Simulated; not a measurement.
in.yaml

```yaml
crystal:
  periodic: [false, false, false]
  atoms:
    - {symbol: Li, position_ang: [0.000000, 0.000000, 0.000000]}
    - {symbol: Be, position_ang: [0.000000, 0.000000, 3.226000]}
basis:
  gaussian: {orbitals: "6-31G*"}
total_charge: -1
magnetization: {spin_polarized: false}
hamiltonian: {pseudopotentials: {relativity: scalar}}
correlation: {method: ccsd, electrons: valence}
scf: {lower_state_search: full}
```

```sh
$ dft run in.yaml --threads 1 --pin off --events-out ev --progress --plain --max-ram 2393MiB
```

Log:

```
280 factors; integrals over basis functions are off by at most 4.3e-4 eV
mean field evaluation 1: about -597.4335 eV, gradient 4.8e0 eV
mean field evaluation 2: about -597.4349 eV, gradient 4.8e0 eV
mean field evaluation 4: about -598.0876 eV, gradient 8.1e-1 eV
mean field evaluation 8: about -598.0999 eV, gradient 1.2e-3 eV
mean field evaluation 16: about -598.0955 eV, gradient 1.1e-1 eV
mean field evaluation 32: about -595.6540 eV, gradient 2.6e0 eV
mean field evaluation 64: about -587.1178 eV, gradient 5.4e0 eV
mean field evaluation 96: about -595.6887 eV, gradient 2.6e0 eV
mean field evaluation 128: about -595.7542 eV, gradient 1.9e-2 eV
mean field evaluation 160: about -585.5386 eV, gradient 6.8e0 eV
mean field evaluation 192: about -595.0185 eV, gradient 2.0e-1 eV
mean field evaluation 224: about -598.0626 eV, gradient 1.8e0 eV
mean field evaluation 256: about -595.0113 eV, gradient 1.9e-2 eV
mean field -598.09993715 eV, -21.9797672835 hartree, gradient 1.2e-6 eV, S^2 0.000000; 8 other end points of the search recorded, 0 dependent functions left out; unrestricted orbitals would lower it
determinant -598.09993715 eV, -21.9797672835 hartree, with singles and doubles -600.46874677 eV, -22.0668194313 hartree
determinant -595.75412052 eV, -21.8935601124 hartree, with singles and doubles -597.80389331 eV, -21.9688878730 hartree
determinant -595.01127699 eV, -21.8662611163 hartree, with singles and doubles -597.44864853 eV, -21.9558328682 hartree
determinant -587.56328622 eV, -21.5925525038 hartree, with singles and doubles -590.40052608 eV, -21.6968191454 hartree
determinant -598.09993715 eV, -21.9797672835 hartree, with singles and doubles -600.41529753 eV, -22.0648552083 hartree
determinant -595.75412052 eV, -21.8935601124 hartree, with singles and doubles -597.78528159 eV, -21.9682039049 hartree
determinant -595.01127699 eV, -21.8662611163 hartree, with singles and doubles -597.43131750 eV, -21.9551959647 hartree
reference -598.09993715 eV, -21.9797672835 hartree; 4, 4 occupied and 26, 26 virtual orbitals, 280 factors
second order -1.46641819 eV of doubles, -0.00000000 eV of singles
cycle   1  -2.31292548 eV  change    2.4e-3 eV  update   1.9e-3
cycle   2  -2.31055696 eV  change    2.4e-3 eV  update   1.3e-3
cycle   3  -2.30999602 eV  change    5.6e-4 eV  update   5.7e-4
cycle   4  -2.31072450 eV  change   -7.3e-4 eV  update   2.6e-4
cycle   5  -2.31094428 eV  change   -2.2e-4 eV  update   8.4e-5
cycle   6  -2.31098669 eV  change   -4.2e-5 eV  update   2.8e-5
cycle   7  -2.31098074 eV  change    5.9e-6 eV  update   1.5e-5
cycle   8  -2.31097685 eV  change    3.9e-6 eV  update   6.1e-6
Total energy: -600.41091400 eV, -22.0646941164 hartree
Relativity: scalar
```

Ran on 1 thread of Arm Neoverse V2, shared host: 0.42 s wall, 0.2 GiB peak host memory.
